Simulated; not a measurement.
Species: Si2H3Cl2 (charge 0, doublet). SMILES: [SiH3][Si](Cl)Cl
Coordinates optimised at B3LYP-D3(BJ)/def2-TZVP:
```xyz
7

Si    -2.1312    -0.1421     0.0656
Si     0.1286     0.0627    -0.5894
Cl     1.1597    -1.6247     0.0447
Cl     0.9461     1.7222     0.3542
H     -2.2269    -0.2843     1.5373
H     -2.8450     1.0748    -0.3812
H     -2.6910    -1.3371    -0.6042
```
Charge 0, spin multiplicity 2.

Wanted: enthalpy of formation at 298 K, in kcal/mol. Set-up: six Cartesian d functions in 6-31G* and its kin unless marked 5d; frozen cores in correlated levels; dispersion terms only where a functional's name holds one; non-relativistic; no spin-orbit coupling; open shells spin-unrestricted. CBS marks a two-point X^-3 extrapolation of the correlation energy; Hartree-Fock from the larger set (for Q and 5 zeta extrapolated as (X+1)exp(-9√X)). Ab initio and DFT rows: single points at B3LYP-D3(BJ) geometries, with unscaled harmonic terms from B3LYP/6-31G* at its own minima, enthalpies of formation by atomisation with measured atoms.

| species | coefficient | E at B3LYP/6-31G*, Eh | E at PBE/def2-TZVPD, Eh | H(298 K) - E, kcal/mol |
|---|---|---|---|---|
| [SiH3][Si](Cl)Cl | +1 | -1501.23693 | -1500.61594 | 22.79 |
| Cl atom | -2 | -460.13624 | -459.95933 | - |
| H atom | -3 | -0.50027 | -0.49962 | - |
| Si atom | -2 | -289.37173 | -289.22297 | - |

The atoms take no thermal term, since their enthalpies of formation at 0 K are used: the result is the sum of coefficient times E, plus the molecule's thermal term, plus number times (enthalpy of formation minus H(298) - H(0)) over the atoms. Measured values of the atoms (G2/97 table in ASE), kcal/mol:

| atom | number | enthalpy of formation of the gas at 0 K | H(298) - H(0) of the element's standard state |
|---|---|---|---|
| Cl | 2 | 28.59 | 1.10 |
| H | 3 | 51.63 | 1.01 |
| Si | 2 | 106.60 | 0.76 |

Coupled cluster is a level with limits of its own, used here on species with T1 under 0.025 (0.045 for open shells) and stable references: CCSD(T)/CBS(cc-pV(Q+d)Z,cc-pV(5+d)Z). Value to compare with, CCSD(T)/CBS(cc-pV(Q+d)Z,cc-pV(5+d)Z): -34.7 kcal/mol. 1 Eh = 627.5095 kcal/mol.

Question: Work the quantity out at each level, and compare with CCSD(T)/CBS(cc-pV(Q+d)Z,cc-pV(5+d)Z).

Answer: 
- B3LYP/6-31G*: the sum of coefficient times E is -0.72018 Eh, or -451.92 kcal/mol; the thermal terms add 22.79; the atoms' measured terms add 418.52. Result: -10.6 kcal/mol. Its difference against CCSD(T)/CBS(cc-pV(Q+d)Z,cc-pV(5+d)Z) is 24.1 kcal/mol.
- PBE/def2-TZVPD: the sum of coefficient times E is -0.75248 Eh, or -472.19 kcal/mol; the thermal terms add 22.79; the atoms' measured terms add 418.52. Result: -30.9 kcal/mol. Its difference against CCSD(T)/CBS(cc-pV(Q+d)Z,cc-pV(5+d)Z) is 3.8 kcal/mol.
